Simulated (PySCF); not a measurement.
C3H4N2, SMILES c1c[nH]cn1, point group Cs.

Level: B3LYP/pcSseg-1 in PySCF (density fitting, grid level 2); geometry and Hessian at that level, cubic constants and property derivatives from steps of ±0.6 along each species' dimensionless normal coordinates, second-order vibrational perturbation theory. The parent has the commonest isotopes.

Equilibrium geometry (Å):

```tsv
atom	x	y	z
C1	-0.9544	-0.7756	-0.0396
C2	-0.8121	0.5853	0.0406
N3	0.5487	0.8040	0.0269
C4	1.1542	-0.4173	-0.0596
N5	0.2749	-1.3901	-0.1015
H6	-1.8723	-1.3487	-0.0564
H7	-1.5247	1.3946	0.1040
H8	1.0093	1.7019	0.0726
H9	2.2305	-0.5301	-0.0877
```

An isotope shift is δ(isotopologue) − δ(parent), that is, the negative of the change in the averaged GIAO shielding; n counts bonds from the nearest label (0: the labelled atom itself). These are computed values; those of heavy atoms are rounded to 5 ppb, about the numerical noise. One-bond deuterium shifts of ¹³C at such levels come out too large, by a quarter to a half.

Task: What isotope shifts arise with ²H at 9?

Result: 
```csv
nucleus,n,0 K (ppb),200 K (ppb)
H9,0,-91,-90
C4,1,-265,-260
N3,2,-330,-320
N5,2,-490,-465
C1,3,-10,-10
C2,3,-65,-60
H8,3,-6,-5
H6,4,-2,-1
H7,4,-3,-3
```

Task: What isotope shifts arise with ²H at 7?

Result: 
```
nucleus  n  0 K (ppb)  200 K (ppb)
     H7  0        -76          -75
     C2  1       -245         -240
     C1  2       -205         -190
     N3  2       -205         -200
     C4  3        -55          -50
     N5  3         -5           -5
     H6  3         -3           -3
     H8  3         -4           -4
     H9  4         -3           -3
```

Time and hardware: the PySCF run behind this (9 atoms in its input) took 29 min (wall time) on one thread of Intel Xeon Platinum 8259CL, with a peak memory of 0.57 GiB. The host was shared, so the time is rough.
